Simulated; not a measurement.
# Al2H5N: rigid torsion scan, by script

The task is a rigid torsion scan, for Al2H5N.

Program: an electronic-structure code through its Python package. Level of theory: B3LYP/def2-SVP. These are calculated values, not measurements.

### Step 1. The structure

Bond lengths: Al1–N2 1.865 Å, N2–Al3 1.898 Å, Al1–H4 1.545 Å, Al1–H5 1.651 Å, N2–H6 1.058 Å, Al3–H7 1.626 Å, Al3–H8 1.542 Å. Angles: Al1–N2–Al3 104.5°, Al1–N2–H6 106.5°, Al3–N2–H6 108.3°, N2–Al1–H4 120.0°, N2–Al1–H5 118.3°, H4–Al1–H5 112.0°, N2–Al3–H7 118.1°, N2–Al3–H8 120.3°, H7–Al3–H8 114.6°.

No structure file is read: the coordinates are typed or built in the script.

### Step 2. The script

Contents of run_torsion.py:

```python
# -*- coding: utf-8 -*-
"""Rigid torsion scan of Al2H5N."""

import dft
from ase import Atoms

BASIS = "def2-SVP"
XC = "b3lyp"
FMAX = 0.02

atoms = Atoms(["Al", "N", "Al", "H", "H", "H", "H", "H"], positions=[
    [-0.808, 0.8635, -0.7053],
    [0.2311, 0.6124, 0.8228],
    [0.8494, -1.1765, 0.6883],
    [-1.911, -0.1569, -1.0663],
    [-1.2324, 2.4046, -1.1175],
    [1.064, 1.2589, 0.7296],
    [1.9947, -1.511, -0.4158],
    [-0.0956, -2.3521, 1.0084],
])

# relax first, so that the scan starts from a minimum
first = (
    dft.Crystal.molecule_from_ase(atoms).calculation()
    .basis(gaussian=BASIS)
    .functional(XC)
    .relax(force_tolerance=FMAX, max_steps=80)
)
atoms.positions = first.run().report["positions_ang"]

start = atoms.get_dihedral(2, 1, 0, 3)
energies = {}
for turn in range(0, 360, 40):
    turned = atoms.copy()
    turned.set_dihedral(2, 1, 0, 3, start + turn, indices=[0, 3, 4])
    job = dft.Crystal.molecule_from_ase(turned).calculation()
    job = job.basis(gaussian=BASIS)
    job = job.functional(XC)
    energies[round((start + turn) % 360)] = job.run().report["free_energy_ev"]
floor = min(energies.values())
print("dihedral Al2-N1-Al0-H3 (deg)   E - E(min) (kcal/mol)")
for angle, e in sorted(energies.items()):
    print(f"{angle:8d} {23.060548 * (e - floor):14.3f}  " + "#" * int(30 * (e - floor) / max(max(energies.values()) - floor, 1e-9)))
```

### Step 3. What the engine is handed

The package turns the script's settings into the engine's input (first run):

```yaml
crystal:
  periodic: [false, false, false]
  atoms:
    - { symbol: Al, position_ang: [-0.808, 0.8635, -0.7053] }
    - { symbol: "N", position_ang: [0.2311, 0.6124, 0.8228] }
    - { symbol: Al, position_ang: [0.8494, -1.1765, 0.6883] }
    - { symbol: H, position_ang: [-1.911, -0.1569, -1.0663] }
    - { symbol: H, position_ang: [-1.2324, 2.4046, -1.1175] }
    - { symbol: H, position_ang: [1.064, 1.2589, 0.7296] }
    - { symbol: H, position_ang: [1.9947, -1.511, -0.4158] }
    - { symbol: H, position_ang: [-0.0956, -2.3521, 1.0084] }
basis:
  gaussian:
    orbitals: def2-SVP
hamiltonian:
  xc: b3lyp
relax:
  f_tol: 0.02
  max_steps: 80
```

### Step 4. The run

Command:

```
python run_torsion.py
```

Standard output:

```text
dihedral Al2-N1-Al0-H3 (deg)   E - E(min) (kcal/mol)
      40          2.821  ###########
      80          7.158  #############################
     120          5.445  ######################
     160          0.816  ###
     200          0.763  ###
     240          5.362  ######################
     280          7.193  ##############################
     320          2.909  ############
     360          0.000
```

Run time: 52 s. Hardware: 1 thread of Arm Neoverse V1, shared host; peak memory 0.21 GiB.

### Step 5. Path of the relaxation of run 0

Relaxation path:

| step | E - E(step 1) (eV) | largest force component (eV/Å) |
| --- | --- | --- |
| 1 | 0.0000 | 1.7754 |
| 2 | -0.5820 | 1.4168 |
| 3 | -0.8136 | 0.6675 |
| 4 | -0.9087 | 0.3807 |
| 5 | -0.9804 | 0.1858 |
| 6 | -1.0361 | 0.1347 |
| 7 | -1.0807 | 0.1500 |
| 8 | -1.1119 | 0.0991 |
| 9 | -1.1269 | 0.0413 |
| 10 | -1.1142 | 0.6959 |
| 11 | -1.1270 | 0.0815 |
| 12 | -1.1287 | 0.0042 |
| 13 | -1.1288 | 0.0090 |

Step 1 is the start. Step 10 was tried and not accepted.

Before: Bond lengths: Al1–N2 1.865 Å, N2–Al3 1.898 Å, Al1–H4 1.545 Å, Al1–H5 1.651 Å, N2–H6 1.058 Å, Al3–H7 1.626 Å, Al3–H8 1.542 Å. Angles: Al1–N2–Al3 104.5°, Al1–N2–H6 106.5°, Al3–N2–H6 108.3°, N2–Al1–H4 120.0°, N2–Al1–H5 118.3°, H4–Al1–H5 112.0°, N2–Al3–H7 118.1°, N2–Al3–H8 120.3°, H7–Al3–H8 114.6°.

After: Bond lengths: Al1–N2 1.800 Å, N2–Al3 1.800 Å, Al1–H4 1.582 Å, Al1–H5 1.585 Å, N2–H6 1.023 Å, Al3–H7 1.586 Å, Al3–H8 1.582 Å. Angles: Al1–N2–Al3 131.5°, Al1–N2–H6 114.2°, Al3–N2–H6 114.2°, N2–Al1–H4 118.3°, N2–Al1–H5 118.6°, H4–Al1–H5 123.1°, N2–Al3–H7 118.5°, N2–Al3–H8 118.3°, H7–Al3–H8 123.2°.

Run 0 is this relaxation; the runs after it count from 1.

### Step 6. What each run gave

One row for each of the 9 runs:

| run | turn (°) | energy from run 1 (eV) | SCF cycles | CPU time (s) |
| --- | --- | --- | --- | --- |
| 1 | 0 | 0.0000 | 16 | 1.9 |
| 2 | 40 | 0.1223 | 16 | 2 |
| 3 | 80 | 0.3104 | 16 | 2 |
| 4 | 120 | 0.2361 | 16 | 1.9 |
| 5 | 160 | 0.0354 | 16 | 2 |
| 6 | 200 | 0.0331 | 16 | 2 |
| 7 | 240 | 0.2325 | 16 | 2 |
| 8 | 280 | 0.3119 | 16 | 2 |
| 9 | 320 | 0.1261 | 16 | 2 |

### Step 7. Summary of results

```
              quantity     value
         runs compared         9
       range of energy  0.312 eV
lowest point, turn (°)         0
```

**Reading.** The lowest point lies at a turn of 0°, the highest 0.312 eV (30.1 kJ/mol) above it at 280°. The grid can miss the true lowest and highest points, and the rest of the molecule is held rigid. Run 0: After 11 moves the largest shift is 1.423 Å, of atom 7 (H). So large a move can change the bonding: the results belong to the relaxed structure. The scan is rigid and the energies are electronic, in a modest basis. With rigid groups the curve can differ much from the relaxed path, the start wasn't checked as a minimum of this torsion, and equivalent turns needn't return to the same energy. b3lyp holds the VWN-RPA fit, as in Gaussian; the form of ORCA and Turbomole is b3lyp5.
